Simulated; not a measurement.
Zinc-blende BeSe was calculated with r²SCAN0 (plane waves, PAW).

Numerical settings: plane-wave cutoff 520 eV, 8×8×8 k mesh, Fermi–Dirac smearing 0.01 eV, scalar-relativistic PAW data made under PBE.

The cell is scaled about its equilibrium volume:

```csv
V (Å³/atom),P (GPa),direct gap at Γ (eV),smallest gap on the k mesh (eV)
16.164,4.68,6.985,4.306
16.590,2.19,6.763,4.367
16.948,0.31,6.583,4.414
17.440,-1.97,6.347,4.474
17.866,-3.70,6.152,4.521
```

The fundamental gap (4.42 eV at the equilibrium volume, on the SCF mesh) lies elsewhere than Γ–Γ.

Spin–orbit coupling is not included.
